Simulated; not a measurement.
Energy of zinc-blende HgS (metastable phase) less that of HgS (space group No. 154), by level of theory

No measured value is used here.

```tsv
level (code)	value (meV/atom)
PBE	6
PBE-D3(BJ)	22
PBE-D4	22
```

Density-functional levels without +SOC have no spin–orbit coupling. Each level is taken at its own relaxed cell. The program's density-functional and Hartree–Fock values are scalar-relativistic unless marked +SOC, with PAW data made under PBE.

The program is an electronic-structure code.
